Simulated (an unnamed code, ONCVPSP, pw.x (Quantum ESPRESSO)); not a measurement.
# Equation-of-state test of one ONCV potential (carbon)

carbon (C), optimised norm-conserving Vanderbilt (ONCV), made with ONCVPSP 4.0.1.1 (patched build) (PBE, scalar-relativistic). Core [He], reference 2s2 2p2. Waves: 2s: rc 1.35 bohr, ncon 3, nbas 7, qcut 6.2 1/bohr, 2 projectors, debl 0.8 Ha; 2p: rc 2.80 bohr, ncon 4, nbas 7, qcut 5.4 1/bohr, 2 projectors, debl 1.1 Ha; d scattering state at 0.06 Ha: rc 2.95 bohr, ncon 4, nbas 7, qcut 3.5 1/bohr, 2 projectors, debl 1.8 Ha. Local part: polynomial inside 1.05 bohr (lpopt 5, dvloc0 -1 Ha). Core correction: none.

Crystal test: diamond C in pw.x 7.5, no spin, 13³ k-points, Fermi–Dirac smearing 0.01 Ry, cutoffs 45/180 Ry. The reference is all-electron LAPW (unnamed code) with the same functional, mesh and smearing; V0 and B0 come from Birch–Murnaghan fits to the pressures at five volumes. Errors are pseudo minus all-electron; Δ is the rms difference of the E(V) curves that follow from these fits, minima aligned, over ±6 % about the mean V0.

```
V (Å³/atom)  P all-electron (GPa)  P pseudo (GPa)
      5.386                 26.82         -107.24
      5.527                 13.67         -110.98
      5.669                  1.97         -114.09
      5.811                 -8.43         -116.64
      5.952                -17.68         -118.66
```

All-electron: a0 = 3.572 Å (V0 = 5.69 Å³/atom), B0 = 433.5 GPa.

Pseudopotential: converged, but broken (pressure over 100 GPa off). The pressure does not cross zero within the volumes sampled, so no fit is given. The largest radius (2.95 bohr) exceeds half the bond length (1.46 bohr), so the spheres overlap, which is one possible source of error among others. A pressure error of this size marks a broken potential; the numbers have no physical meaning.

**Question.** At the middle volume, how do free energy and pressure move when the wave cutoff is lowered (ecutrho kept at four times it)?

**Answer.**

```json
{"cutoff (Ry)": "20", "shift of F (meV/atom)": "+381.8", "shift of P (GPa)": "-13.56"}
{"cutoff (Ry)": "27", "shift of F (meV/atom)": "+66.0", "shift of P (GPa)": "-5.44"}
{"cutoff (Ry)": "36", "shift of F (meV/atom)": "+5.5", "shift of P (GPa)": "-1.06"}
```

The run at the middle volume (84 k-points, 14 iterations) took about 14 s on one core of a shared host (Intel(R) Xeon(R) Platinum 8259CL CPU @ 2.50GHz, 96 threads, 755 GiB, load 31).
